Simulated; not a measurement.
CaCO3 (R-3c, No. 167) was calculated with LDA (PAW).

Settings: plane-wave cutoff 520 eV, 8×8×8 k mesh, Fermi–Dirac smearing 0.01 eV, scalar-relativistic PAW data made under PBE.

Shape and atoms are relaxed at each volume.

Pressure at four volumes; x = ln(V/11.604 Å³). One pressure is withheld.

```csv
V (Å³/atom),x,P (GPa)
11.140,-0.0408,3.86
11.604,0.0000,0.00
11.836,0.0198,-1.65
12.069,0.0393,?
```

**Question.** Pass a parabola P(x) through the three rows shown, estimate the bulk modulus and its pressure derivative near zero pressure, and predict the withheld pressure.

**Answer.** Slopes between the rows: (0.00 − (3.86))/(0.0000 − (-0.0408)) = -94.61 and (-1.65 − (0.00))/(0.0198 − (0.0000)) = -83.33 GPa. Their difference over the span 0.0606 is c = 11.28/0.0606 = 186.1 GPa, so P(x) = 3.86 + (-94.61)(x − (-0.0408)) + 186.1 (x − (-0.0408))(x − (0.0000)). At the middle row B = −dP/dx = −[-94.61 + 186.1 × 0.0408] = 87.0 GPa, and B′ = dB/dP = 2c/B = 4.3. At x = 0.0393 the parabola gives -3.13 GPa; the run gives -3.14 GPa. The Birch–Murnaghan fit to the energies at all volumes has B0 = 86.9 GPa and B′ = 4.2.

Note: the volume lies 5 % below that of the published cell.

The program is an electronic-structure code.
